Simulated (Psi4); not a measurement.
# NaF (SMILES [F][Na]): SCAN/def2-TZVPD (ints tolerance 1e-08, sweep point 4)

Aim: the vertical singlet–triplet gap of NaF at SCAN/def2-TZVPD (ints tolerance 1e-08, sweep point 4), from 2 runs. 

The calculation is run with Psi4 1.11.

4 further runs of the same task are left out: 4 set aside as unsound or not needed.

**1. The structure to begin with**

NaF has 2 atoms, charge 0, and is taken as a singlet. As SMILES, `[F][Na]`. Geometry: relaxed at PBE0-D4/def2-TZVP.

Bond lengths: F1–Na2 1.922 Å.

**2. The energy at SCAN/def2-TZVPD (ints tolerance 1e-08, sweep point 4)**

Input file calc.dat:

```
memory 1.6 GB

molecule {
  0 1
  F     -0.804100     0.240100    -0.422400
  Na     0.833600    -0.300300     0.426500
  symmetry c1
}

set basis def2-TZVPD
set puream true
set scf_type direct
set dft_radial_points 99
set dft_spherical_points 590
set ints_tolerance 1e-08
set maxiter 60

result, w = energy("scan", return_wfn=True)
```

Started as:

```
psi4 -n 1 calc.dat calc.out
```

calc.out:

```text
[...]
  Running in c1 symmetry.
[...]
  Nuclear repulsion =   27.254943605581587
[...]
  Multiplicity = 1
[...]
  Nalpha       = 10
  Nbeta        = 10
[...]
    Number of basis functions: 75
[...]
   @DF-RKS iter   1:  -262.00503505173373   -2.71334e-01   9.53824e-03 ADIIS/DIIS
[...]
   @RKS iter  11:  -262.18617953728415   -1.61281e-08   5.98443e-07 DIIS
[...]
    Orbital Energies [Eh]
    ---------------------
    Doubly Occupied:
       1A    -38.212630     2A    -24.280967     3A     -2.172342
       4A     -1.090003     5A     -1.090003     6A     -1.087597
       7A     -0.910458     8A     -0.201754     9A     -0.194525
      10A     -0.194525
[...]
  @RKS Final Energy:  -262.18617953728415
   => Energetics <=
    Nuclear Repulsion Energy =             27.2549436055815875
    One-Electron Energy =                -423.9714493404943028
    Two-Electron Energy =                 159.5138196434240001
    DFT Exchange-Correlation Energy =     -24.9834934457954176
    Empirical Dispersion Energy =           0.0000000000000000
    VV10 Nonlocal Energy =                  0.0000000000000000
    Total Energy =                       -262.1861795372841470
[...]
 Multipole Moments:
 ------------------------------------------------------------------------------------
     Multipole            Electronic (a.u.)      Nuclear  (a.u.)        Total (a.u.)
 ------------------------------------------------------------------------------------
 L = 1.  Multiply by 2.5417464519 to convert [e a0] to [Debye]
 Dipole X            :          0.0000000           -0.0000000            0.0000000
 Dipole Y            :         -0.0000000            0.0000000           -0.0000000
 Dipole Z            :          2.9665579            0.1794646            3.1460225
 Magnitude           :                                                    3.1460225
[...]
```

Run time: 11 s. Hardware: 1 thread of AMD EPYC 7R43 (Zen 3), shared host; peak memory 0.72 GiB.

**3. The triplet, same level**

Input file fna.in:

```
memory 1600 mb

molecule {
  0 3
  F     -0.804100     0.240100    -0.422400
  Na     0.833600    -0.300300     0.426500
  symmetry c1
}

set {
  basis                def2-TZVPD
  reference            uks
  puream               true
  scf_type             direct
  dft_radial_points    99
  dft_spherical_points 590
  ints_tolerance       1e-08
  maxiter              150
}

energy("scan")
print_variables()
```

Started as:

```
psi4 -i fna.in -o fna.out -n 1
```

fna.out:

```text
[...]
  Running in c1 symmetry.
[...]
  Nuclear repulsion =   27.254943605581587
[...]
  Multiplicity = 3
[...]
  Nalpha       = 11
  Nbeta        = 9
[...]
    Number of basis functions: 75
[...]
   @DF-UKS iter   1:  -261.98052869190525   -2.46828e-01   2.48368e-03 ADIIS/DIIS
[...]
   @UKS iter   9:  -261.98979624391626   -1.82040e-08   5.61753e-07 DIIS
[...]
   @S^2 Observed:                2.002452557E+00
[...]
    Orbital Energies [Eh]
    ---------------------
    Alpha Occupied:
       1A    -38.211751     2A    -24.657580     3A     -2.172152
       4A     -1.279077     5A     -1.089336     6A     -1.088773
       7A     -1.087075     8A     -0.601205     9A     -0.509382
      10A     -0.503389    11A     -0.102867
    Alpha Virtual:
      12A     -0.034383    13A     -0.031597    14A     -0.017183
      15A      0.030867    16A      0.048692    17A      0.049811
      18A      0.055961    19A      0.089907    20A      0.097408
      21A      0.099260    22A      0.154265    23A      0.154398
      24A      0.172410    25A      0.175058    26A      0.193751
[...]
  @UKS Final Energy:  -261.98979624391626
   => Energetics <=
    Nuclear Repulsion Energy =             27.2549436055815875
    One-Electron Energy =                -420.8557471557919030
    Two-Electron Energy =                 156.4164704985379899
    DFT Exchange-Correlation Energy =     -24.8054631922438986
    Empirical Dispersion Energy =           0.0000000000000000
    VV10 Nonlocal Energy =                  0.0000000000000000
    Total Energy =                       -261.9897962439162598
[...]
 Multipole Moments:
 ------------------------------------------------------------------------------------
     Multipole            Electronic (a.u.)      Nuclear  (a.u.)        Total (a.u.)
 ------------------------------------------------------------------------------------
 L = 1.  Multiply by 2.5417464519 to convert [e a0] to [Debye]
 Dipole X            :         -0.0000000           -0.0000000           -0.0000000
 Dipole Y            :         -0.0000000            0.0000000           -0.0000000
 Dipole Z            :         -0.9972729            0.1794646           -0.8178083
 Magnitude           :                                                    0.8178083
[...]
```

It took 14 s on 1 thread of AMD EPYC 7R43 (Zen 3), shared host; peak memory 0.72 GiB.

**4. Summary of results**

Level: SCAN/def2-TZVPD (ints tolerance 1e-08, sweep point 4).

| quantity | value |
| --- | --- |
| singlet: total energy | -262.18618 Eh |
| singlet: dipole moment | 8.00 D |
| singlet: HOMO energy | -5.29 eV |
| singlet: LUMO energy | -1.24 eV |
| singlet: HOMO–LUMO gap | 4.05 eV |
| triplet: total energy | -261.98980 Eh |
| triplet: dipole moment | 2.08 D |
| triplet: HOMO energy (highest over α and β) | -2.80 eV |
| triplet: ⟨S²⟩ | 2.002 |
| vertical energy of the triplet above the singlet | 5.344 eV |

In words: At this shape the triplet lies 5.34 eV (123 kcal/mol) above the singlet.
